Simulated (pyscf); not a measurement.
Elementary routes open to `[F][Sn][F]` [singlet] + `[SH2]` in the gas phase (singlet surface):
A. `[F][SnH]([F])[SH]` (H–S broken; S–Sn, H–Sn formed)
B. `[F][Sn]([F])=[S]` + `[H][H]` (H–S, H–S broken; S–Sn, H–H formed)

Optimised with ωB97X-D3(BJ)/def2-SVP in PySCF.

Rank the routes by free-energy barrier at 298 K, lowest first, for ωB97M-D3(BJ)/def2-TZVP energies (ideal gas, 1 atm, RRHO with modes under 100 cm⁻¹ raised to 100, one conformer, R ln 2 for chiral ones without a mode under 150 cm⁻¹).

A (58.1 kcal/mol), B (70.7 kcal/mol)

Route A is the fastest of these, ahead of the next by 12.5 kcal/mol. The most stable products are those of A (ΔG = +11.2 kcal/mol), so kinetics and thermodynamics agree. At 1200 K A is still the fastest. A: On the reactant side the descent ends in an adduct with a S–Sn contact, 13.5 kcal/mol under the separated species and 57.8 kcal/mol under the saddle at ωB97X-D3(BJ)/def2-TZVP. B: On the reactant side the descent ends in an adduct with a S–Sn contact, 14.5 kcal/mol under the separated species and 74.0 kcal/mol under the saddle at ωB97X-D3(BJ)/def2-TZVP. Under all of these lies the exit to HF + F–Sn:–SH [singlet] (highest point, the separated products, at +4.8 kcal/mol at ωB97M-D3(BJ)/def2-TZVP). Only these routes are compared; each barrier is that of the saddle found, and lower ones may exist. Elements past Kr carry the def2 core potentials, without spin-orbit coupling.
